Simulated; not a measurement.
## Structure relaxation of CoRe3

The calculation used DFT PBE, scalar-relativistic, plane waves, PAW. Cutoff 420 eV, Γ-centred k mesh, Gaussian smearing, no spin polarisation in the final step.

The start puts CoRe3 on the Cu3Au (L1_2) structure type (Pm-3m, No. 221), with Co in place of Au, Re in place of Cu, at a guessed volume.

```xyz
4
Lattice="3.7800 0.0000 0.0000 0.0000 3.7800 0.0000 0.0000 0.0000 3.7800" Properties=species:S:1:pos:R:3 pbc="T T T"
Co    0.0000    0.0000    0.0000
Re    0.0000    1.8900    1.8900
Re    1.8900    0.0000    1.8900
Re    1.8900    1.8900    0.0000
```

Cell and atoms relax at zero pressure; the relaxation can't lower the symmetry of the start. After a coarse first stage the cell is made exact in the group found at 0.06 Å.

Formation energies are uncorrected and refer to the elements' standard structures at the same level.

Describe the relaxed structure.

It keeps Pm-3m (No. 221). The result has the Cu3Au (L1_2) structure. Conventional cell: a = 3.810 Å. Around Co lie 12 Re at 2.69 Å; around Re lie 4 Co at 2.69 Å and 8 Re at 2.69 Å.

```cif
data_structure
_symmetry_space_group_name_H-M 'Pm-3m'
_symmetry_Int_Tables_number 221
_cell_length_a 3.8097
_cell_length_b 3.8097
_cell_length_c 3.8097
_cell_angle_alpha 90.000
_cell_angle_beta 90.000
_cell_angle_gamma 90.000
_cell_volume 55.29
loop_
_atom_site_label
_atom_site_type_symbol
_atom_site_symmetry_multiplicity
_atom_site_Wyckoff_symbol
_atom_site_fract_x
_atom_site_fract_y
_atom_site_fract_z
_atom_site_occupancy
Co1 Co 1 a 0.00000 0.00000 0.00000 1
Re1 Re 3 c 0.00000 0.50000 0.50000 1
```

What are its volume, energy, density and gap?

The volume per atom is 13.82 Å³, the density is 18.55 g/cm³ and the energy over the elements is 0.02 eV/atom. The gap on the 12×12×12 mesh is 0 eV (a metal).

The final run used a 12×12×12 mesh on its 4-atom cell and 0.10 eV smearing. For metals, differences of a few meV/atom aren't resolved. Spin–orbit coupling is left out. A structure relaxed within its symmetry needn't be a true minimum.

Cost: 3 runs of about 0.6 core-minutes in all, on Arm Neoverse V1 (shared hosts).